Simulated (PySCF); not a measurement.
Homolysis of single bonds, series C F-H. Isolated molecules, 0 K electronic values unless said otherwise. Strings in code marks are SMILES.

All values below come from PBE-D3(BJ)/def2-TZVP // B3LYP-D3(BJ)/def2-TZVP in PySCF. 

```json
[
 {"species": "whole molecule (`FC(F)(F)F`)", "dipole moment (D)": "0.00"},
 {"species": "whole molecule (`FC(F)F`)", "dipole moment (D)": "1.47"},
 {"species": "radical fragment (`[CH3]`)", "dipole moment (D)": "0.00"},
 {"species": "whole molecule (`C`)", "dipole moment (D)": "?"}
]
```

Q: Complete the blanks.

A: 
- whole molecule (`C`), dipole moment (D): 0.00
